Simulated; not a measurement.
Program: an electronic-structure code.

Input file:

```yaml
crystal:
  periodic: [false, false, false]
  atoms:
    - { symbol: Al, position_ang: [0.030067, 0.041745, 0.101205] }
    - { symbol: H, position_ang: [0.001256, 0.637051, 1.593457] }
    - { symbol: F, position_ang: [1.46134, 0.259937, -0.754636] }
    - { symbol: H, position_ang: [-1.306477, -0.10769, -0.779527] }
    - { symbol: O, position_ang: [0.134401, -1.931583, 0.661253] }
    - { symbol: H, position_ang: [-0.651079, -2.417503, 0.326565] }
    - { symbol: H, position_ang: [0.114292, -2.007057, 1.640684] }
basis:
  gaussian: { orbitals: "6-31G*" }
hamiltonian:
  xc: blyp
  dispersion: d4
neb:
  order_check: false
  images: 5
  f_tol: 0.2
  max_iterations: 8
  final_atoms:
    - { symbol: Al, position: [0.07371902, -0.47051968, -0.76930251] }
    - { symbol: H, position: [-0.1484301, -0.40661516, 3.0155475] }
    - { symbol: F, position: [1.48841494, 0.26313808, -1.24768993] }
    - { symbol: H, position: [-1.31455582, 0.18937863, -1.15129976] }
    - { symbol: O, position: [0.24145154, -1.93742115, 0.1191837] }
    - { symbol: H, position: [-0.56985188, -2.37984329, 0.43465644] }
    - { symbol: H, position: [0.0130523, -0.78321742, 2.38790555] }
  initial_path: idpp
```

Command:

```bash
$ dft run input.yaml --threads 1 --pin off --max-ram 2048MiB --backend cpu --events-out ev --progress --plain --runs-dir out
```

**Question.** Does this input run?

**Answer.** The program refused the input.

```
Error: 7 input errors — fix all and re-run
  1. invalid value for `neb.final_atoms`: atom 0 takes position alone, and under basis.gaussian position_ang alone
  2. invalid value for `neb.final_atoms`: atom 1 takes position alone, and under basis.gaussian position_ang alone
  3. invalid value for `neb.final_atoms`: atom 2 takes position alone, and under basis.gaussian position_ang alone
  4. invalid value for `neb.final_atoms`: atom 3 takes position alone, and under basis.gaussian position_ang alone
  5. invalid value for `neb.final_atoms`: atom 4 takes position alone, and under basis.gaussian position_ang alone
  6. invalid value for `neb.final_atoms`: atom 5 takes position alone, and under basis.gaussian position_ang alone
  7. invalid value for `neb.final_atoms`: atom 6 takes position alone, and under basis.gaussian position_ang alone
```

Run time: the BLYP-D4/6-31G* path search behind this (7 atoms in its input) lasted 0.03 s of wall time on one thread of Arm Neoverse N1. The host was shared, so the time is rough. The program was a development build.
